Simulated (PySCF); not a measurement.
Ranking problems on computed properties.

All species are isolated and taken at one optimised geometry, non-relativistic unless stated. Electronic properties by PySCF.

Dipoles, sizes and rotational constants follow the conformer. The torsions of the flexible species, by atom-mapped SMILES:
- `[F:1][SiH2:2][SiH2:3][PH2:4]`: F1–Si2–Si3–P4 180°, H–P4–Si3–Si2 -74°, H–P4–Si3–Si2 -168°
- `[CH3:1][O:2][C:3]1=[CH:4][C:5](=[O:6])[CH2:7][CH2:8]1`: C1–O2–C3–C4 0°
- `[CH2:1]=[CH:2][CH:3]([CH:4]=[CH2:5])/[CH:6]=[CH:7]\[C:8]([F:9])([F:10])[F:11]`: C1–C2–C3–C4 132°, C2–C3–C4–C5 -130°, C2–C3–C6–C7 117°, C6–C7–C8–F9 60°
- `[CH3:1][CH2:2]/[CH:3]=[CH:4]\[C:5]#[C:6][CH2:7][C:8]([F:9])([F:10])[F:11]`: C1–C2–C3–C4 -115°, C6–C7–C8–F9 -60°
- `[CH3:1][CH2:2][O:3][c:4]1[cH:5][cH:6][cH:7][o:8]1`: C1–C2–O3–C4 73°, C2–O3–C4–C5 -163°
- `[F:1][C:2]([F:3])=[C:4]([F:5])[C@@H:6]1[CH2:7][C@H:8]2[CH2:9][CH2:10][C@@H:11]12`: C2–C4–C6–C7 -130°
- `[CH3:1][O:2][C:3](=[O:4])[c:5]1[cH:6][cH:7][o:8][n:9]1`: C1–O2–C3–O4 0°, O2–C3–C5–C6 -179°
- `[CH3:1][O:2][C:3]([F:4])([F:5])[C@H:6]([F:7])[Cl:8]`: C1–O2–C3–F4 -57°, O2–C3–C6–F7 -176°
- `[F:1][Si@@H:2]([SiH3:3])[PH2:4]`: H–P4–Si2–F1 178°, H–P4–Si2–F1 -89°
- `[OH:1][CH2:2][c:3]1[cH:4][cH:5][c:6]([Cl:7])[cH:8][cH:9]1`: O1–C2–C3–C4 153°, H–O1–C2–C3 -58°

The conformers of `FC(F)(F)C1=C[C@@H]2CC[C@H]1C2` aren't listed.

**Question.** Rank by dipole moment, lowest first (CAM-B3LYP/def2-SVPD at PBE0-D3(BJ)/def2-SVP geometries).
A. `CC/C=C\C#CCC(F)(F)F`
B. `COC1=CC(=O)CC1`
C. `F[SiH2][SiH2]P`
D. `FC(F)=C(F)[C@@H]1C[C@H]2CC[C@H]21`
E. `C=CC(C=C)/C=C\C(F)(F)F`
F. `CCOc1ccco1`

**Answer.** F (1.22 D), C (1.53 D), A (1.76 D), D (2.25 D), E (2.57 D), B (4.55 D).

**Question.** Rank by lowest singlet excitation, lowest first (TDDFT CAM-B3LYP/def2-SVPD at PBE0-D3(BJ)/def2-SVP geometries).
A. `C=CC(C=C)/C=C\C(F)(F)F` (C8H9F3)
B. `COC1=CC(=O)CC1` (C6H8O2)
C. `CC/C=C\C#CCC(F)(F)F` (C8H9F3)
D. `F[SiH2][SiH2]P` (FH6PSi2)
E. `S=C` (CH2S)
F. `COC(=O)c1ccon1` (C5H5NO3)

**Answer.** E (2.21 eV), B (4.38 eV), F (5.37 eV), C (5.49 eV), D (6.01 eV), A (6.33 eV).

**Question.** By how much do the two ends of that ranking differ?

**Answer.** By 4.12 eV, between `C=CC(C=C)/C=C\C(F)(F)F` and `C=S` (CH2S).

**Question.** Rank by static isotropic polarisability, lowest first (CAM-B3LYP/def2-SVPD at PBE0-D3(BJ)/def2-SVP geometries).
A. `COC(F)(F)[C@H](F)Cl` (C3H4ClF3O)
B. `COC1=CC(=O)CC1` (C6H8O2)
C. `C=S` (CH2S)
D. `C=CC(C=C)/C=C\C(F)(F)F` (C8H9F3)
E. `FC(F)=C(F)[C@@H]1C[C@H]2CC[C@H]21` (C8H9F3)

**Answer.** C (34.0 au), A (58.2 au), B (78.3 au), E (91.4 au), D (99.5 au).

**Question.** By how much do the two ends of that ranking differ?

**Answer.** By 65.5 au, between `C=CC(C=C)/C=C\C(F)(F)F` and `C=S` (CH2S).

**Question.** Rank by vertical ionisation energy, lowest first (ΔSCF CAM-B3LYP/def2-SVPD at PBE0-D3(BJ)/def2-SVP geometries).
A. `COC(F)(F)[C@H](F)Cl`
B. `COC(=O)c1ccon1`
C. `F[SiH2][SiH2]P`
D. `CCOc1ccco1`
E. `COC1=CC(=O)CC1`
F. `F[Si@@H]([SiH3])P`

**Answer.** D (7.90 eV), E (9.04 eV), F (9.57 eV), C (9.92 eV), B (10.41 eV), A (11.65 eV).

**Question.** Give the two extremes of that set in kJ/mol.

**Answer.** `CCOc1ccco1`: 762 kJ/mol; `COC(F)(F)[C@H](F)Cl`: 1124 kJ/mol.

**Question.** Rank by smallest rotational constant, highest first (PBE0-D3(BJ)/def2-SVP).
A. `CCOc1ccco1` (C6H8O2)
B. `C=S` (CH2S)
C. `C=CC(C=C)/C=C\C(F)(F)F` (C8H9F3)
D. `FC(F)=C(F)[C@@H]1C[C@H]2CC[C@H]21` (C8H9F3)
E. `COC(F)(F)[C@H](F)Cl` (C3H4ClF3O)

**Answer.** B (16.724 GHz), A (1.278 GHz), E (1.068 GHz), C (0.616 GHz), D (0.564 GHz).

**Question.** Give the two extremes of that set in cm⁻¹.

**Answer.** `FC(F)=C(F)[C@@H]1C[C@H]2CC[C@H]21`: 0.0188 cm⁻¹; `C=S` (CH2S): 0.5578 cm⁻¹.

**Question.** Rank by HOMO–LUMO gap, lowest first (CAM-B3LYP/def2-SVPD at PBE0-D3(BJ)/def2-SVP geometries).
A. `CCOc1ccco1` (C6H8O2)
B. `OCC1=CC=C(Cl)C=C1` (C7H7ClO)
C. `CC/C=C\C#CCC(F)(F)F` (C8H9F3)
D. `C1CC(OC)=CC1=O` (C6H8O2)
E. `FC(F)(F)C1=C[C@@H]2CC[C@H]1C2` (C8H9F3)
F. `COC(F)(F)[C@H](F)Cl` (C3H4ClF3O)
G. `C=S` (CH2S)

**Answer.** G (6.67 eV), C (8.31 eV), A (8.47 eV), B (8.59 eV), D (8.75 eV), E (9.52 eV), F (11.69 eV).

Wall times with 4 to 20 atoms in the input: TDDFT CAM-B3LYP/def2-SVPD (12 runs), 4.9 s to 7.1 min each; PBE0-D3(BJ)/def2-SVP geometry optimisation (5 runs), 2.9 s to 4.8 min each. They ran on 1 to 2 threads of various AMD EPYC, Arm Neoverse and Intel Xeon processors (where recorded). Each time covers all that its run computed. Some hosts were shared with other jobs.
